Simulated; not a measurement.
The input, for the program:

```yaml
crystal:
  periodic: [false, false, false]
  atoms:
    - {symbol: Al, position_ang: [0.000000, 0.000000, 0.000000]}
    - {symbol: C, position_ang: [0.000000, 0.000000, 5.226000]}
basis:
  gaussian: {orbitals: cc-pVDZ}
magnetization: {spin_polarized: true, initial_magnetization: 3}
correlation: {method: bccd_t, electrons: outside_noble_gas}
output: {forces: true}
```

```sh
$ dft run in.yaml --threads 1 --pin off --events-out ev --progress --plain --max-ram 2393MiB
```

Output:

```
315 factors; integrals over basis functions are off by at most 4.5e-4 eV
mean field evaluation 1: about -7603.2979 eV, gradient 1.1e1 eV
mean field evaluation 2: about -7603.2983 eV, gradient 1.1e1 eV
mean field evaluation 4: about -7604.0396 eV, gradient 6.4e0 eV
mean field evaluation 8: about -7604.0469 eV, gradient 7.2e0 eV
mean field evaluation 16: about -7607.2363 eV, gradient 3.0e-3 eV
mean field evaluation 32: about -7604.6229 eV, gradient 6.0e-1 eV
mean field evaluation 64: about -7607.2250 eV, gradient 8.9e-4 eV
mean field evaluation 96: about -7607.2355 eV, gradient 5.4e-3 eV
mean field evaluation 128: about -7607.2203 eV, gradient 3.4e-1 eV
mean field evaluation 160: about -7607.2108 eV, gradient 3.3e-2 eV
...
cycle  16  -3.26530161 eV  change    9.4e-8 eV  update   1.0e-7
cycle  17  -3.26530153 eV  change    7.4e-8 eV  update   5.5e-8
cycle  18  -3.26530153 eV  change    3.0e-9 eV  update   3.0e-8
cycle  19  -3.26530157 eV  change   -4.6e-8 eV  update   2.1e-8
cycle  20  -3.26530156 eV  change    9.5e-9 eV  update   1.3e-8
cycle  21  -3.26530157 eV  change   -8.1e-9 eV  update   9.2e-9
cycle  22  -3.26530157 eV  change    6.6e-9 eV  update   1.1e-8
cycle  23  -3.26530156 eV  change    5.5e-9 eV  update   7.6e-9
cycle  24  -3.26530157 eV  change   -6.7e-9 eV  update   6.5e-9
cycle  25  -3.26530156 eV  change    2.3e-9 eV  update   5.4e-9
perturbative correction -0.04651905 eV, -0.0017095437 hartree
the calculation of the forces begins
Total energy: -7610.54733928 eV, -279.6824561041 hartree
Atom 0 at     0.000000     0.000000     0.000000 Å, force    -0.000000     0.000000     0.030943 eV/Å
Atom 1 at     0.000000     0.000000     5.226000 Å, force     0.000000     0.000000    -0.030943 eV/Å
Dipole moment:     0.000000    -0.000000    -0.040469 e Å
```

Forces (eV/Å):
```
Al   0.000  0.000  0.031
C    0.000  0.000 -0.031
```

Ran on 1 thread of Arm Neoverse N1, shared host: 14 s wall, 0.18 GiB peak host memory.
